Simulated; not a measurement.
One change: `CCCCN` becomes `C=CCCC`.

PBE0-D4/def2-TZVP geometries, multiplicity 1. Each molecule was computed in one conformer, which needn't be the lowest.

```csv
property,`CCCCN`
HOMO–LUMO gap (PBE0/def2-TZVPP) / eV,7.83
HOMO–LUMO gap (B3LYP/def2-TZVPP) / eV,7.25
LUMO energy (PBE/def2-TZVPP) / eV,0.23
HOMO–LUMO gap (ωB97M-V/def2-TZVPP) / eV,11.64
HOMO energy (PBE/def2-TZVPP) / eV,-5.30
LUMO energy (B3LYP/def2-TZVPP) / eV,0.69
```

Task: What does the change do to each property? (Estimate.)

Result: the program gave:
```csv
property,`C=CCCC`,shift
HOMO–LUMO gap (PBE0/def2-TZVPP) / eV,7.77,-0.06
HOMO–LUMO gap (B3LYP/def2-TZVPP) / eV,7.29,0.04
LUMO energy (PBE/def2-TZVPP) / eV,-0.63,-0.86
HOMO–LUMO gap (ωB97M-V/def2-TZVPP) / eV,12.11,0.47
HOMO energy (PBE/def2-TZVPP) / eV,-6.23,-0.93
LUMO energy (B3LYP/def2-TZVPP) / eV,0.17,-0.52
```

With PBE0 the HOMO falls by 0.56 eV and the LUMO falls by 0.62 eV, so the gap narrows by about 0.06 eV. PBE moves the HOMO by -0.93 eV and ωB97M-V by -0.40 eV.

B3LYP here is the variant with VWN-RPA as its local correlation; programs differ in this.

Positive LUMOs are unbound, so they and the gaps depend on the basis.

Wall-clock times of runs on species here (15 to 16 atoms): PBE0-D4/def2-TZVPP single point (2 runs), 1.9 to 15 s each on 2 to 4 threads; B97M-V/def2-TZVPP single point, 46 s on 2 threads. The processor was Intel Xeon 6975P-C (where recorded). Some hosts were shared with other jobs. The program was a development build.
